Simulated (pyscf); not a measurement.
Elementary routes open to O=Mo(=O)(OH)–Cl (SMILES [O]=[Mo](=[O])([OH])[Cl]) + H₂ (SMILES [H][H]) in the gas phase (singlet surface):
A. O=MoH(=O)–OH (SMILES [O]=[MoH](=[O])[OH]) + HCl (SMILES Cl) (Cl–Mo, H–H broken; H–Mo, Cl–H formed)
B. O=MoH(OH)(OH)–Cl (SMILES [O]=[MoH]([OH])([OH])[Cl]) (H–H broken; H–O, H–Mo formed)
C. O=MoH(=O)–Cl (SMILES [O]=[MoH](=[O])[Cl]) + H₂O (SMILES O) (Mo–O, H–H broken; H–Mo, H–O formed)

Structures and frequencies: ωB97X-D3(BJ)/def2-SVP in PySCF.

Problem. Rank the routes by free-energy barrier at 900 K, lowest first, for ωB97M-D3(BJ)/def2-TZVP energies (ideal gas, 1 atm, RRHO with modes under 100 cm⁻¹ raised to 100, one conformer, R ln 2 for chiral ones without a mode under 150 cm⁻¹).

Solution. C (64.6 kcal/mol), A (66.1 kcal/mol), B (68.6 kcal/mol)

Route C is the fastest of these, ahead of the next by 1.6 kcal/mol. The most stable products are those of C (ΔG = +18.2 kcal/mol), so kinetics and thermodynamics agree. At 298 K C is still the fastest. A: On the product side the descent ends in a complex (not fully relaxed), 5.1 kcal/mol under the separated species and 14.6 kcal/mol under the saddle at ωB97X-D3(BJ)/def2-TZVP. C: On the product side the descent ends in an adduct with a Mo–O contact, 10.0 kcal/mol under the separated species and 22.3 kcal/mol under the saddle at ωB97X-D3(BJ)/def2-TZVP. Only these routes are compared; each barrier is that of the saddle found, and lower ones may exist. Elements past Kr carry the def2 core potentials, without spin-orbit coupling.
